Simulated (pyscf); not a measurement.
PySCF, gas phase, ωB97X-D3(BJ)/def2-SVP geometries. Correlated levels are frozen-core, on RHF or UHF. ΔMP2 is the change of the MP2 total energy from the triple- to the quadruple-zeta basis.

**Question.** What is the homolytic dissociation enthalpy (298 K, CCSD(T)/def2-TZVPP + ΔMP2(QZVPP)) of the C–Cl bond of H₂C=C(F)–Cl, to H₂C=C•–F + Cl•?

**Answer.** C–Cl to H₂C=C•–F + Cl•: 397.7 kJ/mol. The radicals are drawn with the spin at the cut bond; how far it spreads was not checked. Other isomers of H₂C=C•–F were not searched in full and may lie lower. The CCSD(T) − MP2 part came from the unnamed code, without density fitting, on the same reference. A UHF reference is spin-contaminated (<S²> up to 0.95), which harms MP2 most. Left out: the spin-orbit lowering of Cl.
